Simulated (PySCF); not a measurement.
Lewis adducts of Al(H)3. All species are isolated molecules in the gas phase. One relaxed conformer stands for each flexible species; it need not be the lowest. Strings in code marks are SMILES. Quantity: electronic binding energy of the ligand (relaxed singlet parts, no counterpoise or zero-point term). Level 1: PBE-D3(BJ)/def2-TZVP // B3LYP-D3(BJ)/def2-SVP (PySCF). Level 2: B3LYP-D3(BJ)/def2-TZVP // B3LYP-D3(BJ)/def2-SVP (PySCF). B3LYP has the VWN-RPA correlation part, as in Gaussian.

| case | level 1 (kcal/mol) | level 2 (kcal/mol) |
|---|---|---|
| H2S: [Al(H)3(H2S)] | 16.0 | 14.0 |
| NCH: [Al(H)3(NCH)] | 19.6 | withheld |
| H2O: [Al(H)3(H2O)] | 21.4 | 20.9 |
| CH3CN: [Al(H)3(CH3CN)] | 23.4 | 22.3 |
| CH3OH: [Al(H)3(CH3OH)] | 23.7 | 24.0 |
| O(CH3)2: [Al(H)3(O(CH3)2)] | 24.2 | 25.0 |
| pyridine: [Al(H)3(pyridine)] | 32.1 | 31.8 |
| N(CH3)3: [Al(H)3(N(CH3)3)] | 33.8 | 33.9 |

Q: Fit level 2 = a + b·x to the 7 complete rows by least squares, with x = level 1 in kcal/mol. Give a, b and the rms residual, and predict the withheld value.

A: Means of the 7 rows: x̄ = 24.943, ȳ = 24.557 kcal/mol. Σ(x − x̄)² = 226.68 and Σ(x − x̄)(y − ȳ) = 245.8, so b = 1.084 and a = ȳ − b·x̄ = -2.48 kcal/mol. The rms residual is 0.72 kcal/mol. At x = 19.6 the line gives 18.8 kcal/mol. The run for NCH: [Al(H)3(NCH)] gave 18.3 kcal/mol, so the line is off by 0.5 kcal/mol, within twice the rms residual.

Codes: PySCF.
